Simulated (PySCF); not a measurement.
Gas-phase reaction: 3 C4H8 (1-butene) → 4 C3H4 (propyne) + 4 H2

Method: PySCF energies plus ideal-gas RRHO corrections (1 bar). Table values come from the NASA 1993 polynomials. S°(298 K) at PBE0/def2-TZVP differs from the NASA 1993 table for C4H8 (1-butene) (-15 J/mol/K); whether the harmonic model or the table's entry is off was not settled. † marks an energy on the PBE0/def2-TZVP geometry and frequencies; other levels use their own. MP2 and CCSD(T) freeze the core. 6-31G* has spherical d functions here. All species are closed-shell singlets. MP2 isn't extrapolated to the basis-set limit; its ΔH°(298 K) is 766.4 kJ in def2-SVP and 725.2 kJ in def2-TZVPP. CCSD(T) isn't extrapolated to the basis-set limit. The harmonic model lacks anharmonicity and excited electronic states, which grow with temperature; levels with a mode under 35 cm⁻¹ are left out. Internal rotation in C4H8 (1-butene) is treated as a harmonic vibration of one conformer, which makes the entropy rough.

| level | ΔH°(298 K), kJ | minus table | ΔG°(1400 K), kJ |
|---|---|---|---|
| table | 739.7 | - | -147.8 |
| BLYP/def2-TZVP† | 622.1 | -117.6 | -314.3 |
| CCSD(T)/def2-SVP† | 790.9 | 51.2 | -145.5 |
| HF/6-31G* | 783.2 | 43.5 | -151.5 |
| M06-2X/def2-TZVP† | 736.5 | -3.2 | -199.9 |
| MP2/def2-TZVPP† | 725.2 | -14.5 | -211.1 |
| PBE0/def2-SVP† | 893.4 | 153.7 | -43.0 |
| ωB97M-V/def2-TZVP† | 769.0 | 29.3 | -167.4 |
| ωB97X-V/def2-TZVP† | 809.5 | 69.8 | -126.8 |
